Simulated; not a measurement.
System: hexagonal-diamond C (model structure). Method: PBEsol (PAW).

Run with plane-wave cutoff 500 eV, 18×18×8 k mesh (along the axes of the cell as run), gaussian smearing 0.02 eV, scalar-relativistic PAW data made under PBE.

Cell (relaxed at this level):

C is modelled in the hexagonal space group P6₃/mmc (No. 194), Pearson symbol hP4. Cell: a = b = 2.4989 Å, c = 4.1608 Å, α = β = 90.00°, γ = 120.00°. C on 4f sees 4 C at 1.534–1.558 Å (tetrahedral). (Neighbours: up to the widest gap in distance over summed covalent radii, below 1.35, at either atom.)

Task: Estimate the band gap that the calculation returns.

Result: 
- band gap = 3.06 eV (on the SCF k mesh)

The computed numbers hold no vibrational or temperature effects.

Cost on a shared machine: about 30 core-seconds (a rough figure).

A model structure was made by putting elements into a prototype or built by hand; here it ended with the formula and space group of a phase in our tables.

The program is an electronic-structure code.
